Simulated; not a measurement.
Job for the program: R-CCSD(T)/aug-cc-pV(Q+d)Z on HCl (SMILES Cl). Files ending in .json are basis or fitting sets from the Basis Set Exchange.

Input:
```yaml
crystal:
  periodic: [false, false, false]
  atoms:
    - {symbol: Cl, position_ang: [0.37861971, 0.13707633, 3.59988699]}
    - {symbol: H, position_ang: [0.00556991, 0.32240905, 2.38102739]}
basis:
  gaussian:
    orbitals: aug-cc-pV_Q+d_Z.json
magnetization: {spin_polarized: false}
correlation: {method: ccsd_t, electrons: outside_noble_gas}
scf: {lower_state_search: off}
```

The log:

```
WARN dft: RAYON_NUM_THREADS=1 ignored (pool sized by the plan → 1); use --threads N
Functional definition: HF
these checks for a lower state are left out or cut short: stability, starts, cluster_reference, orbital_swaps, neighbouring_geometries, increment
integrals: 0.26 GiB planned
807 factors; integrals over basis functions are off by at most 1.0e-3 eV
mean field: 0.24 GiB planned
mean field evaluation 1: about -12519.8741 eV, gradient 1.0e1 eV
mean field evaluation 2: about -12519.8742 eV, gradient 1.0e1 eV
mean field evaluation 4: about -12520.2689 eV, gradient 1.2e0 eV
mean field evaluation 8: about -12520.2781 eV, gradient 2.3e-5 eV
mean field -12520.27808218 eV, -460.1117329708 hartree, gradient 1.1e-6 eV, S^2 0.000000; 0 other end points of the search recorded, 0 dependent functions left out
5 core orbitals not correlated
reference -12520.27808218 eV, -460.1117329708 hartree; 4, 4 occupied and 126, 126 virtual orbitals, 807 factors
second order -6.13378056 eV of doubles, -0.00000000 eV of singles
coupled cluster: 0.50 GiB planned
cycle   1  -6.49487909 eV  change   -3.6e-1 eV  update   3.9e-2
cycle   2  -6.63398683 eV  change   -1.4e-1 eV  update   1.2e-2
cycle   3  -6.64214193 eV  change   -8.2e-3 eV  update   3.1e-3
cycle   4  -6.64140351 eV  change    7.4e-4 eV  update   8.6e-4
cycle   5  -6.64119736 eV  change    2.1e-4 eV  update   2.0e-4
cycle   6  -6.64114808 eV  change    4.9e-5 eV  update   5.9e-5
cycle   7  -6.64114426 eV  change    3.8e-6 eV  update   1.7e-5
cycle   8  -6.64114493 eV  change   -6.7e-7 eV  update   5.0e-6
perturbative correction -0.27095292 eV, -0.0099573363 hartree
Total energy: -12527.19018003 eV, -460.3657478818 hartree
Checks for a lower state left out: stability, starts, cluster_reference, orbital_swaps, neighbouring_geometries, increment
```

The calculation finished and met its thresholds.

Cost: roughly 7 core-seconds.
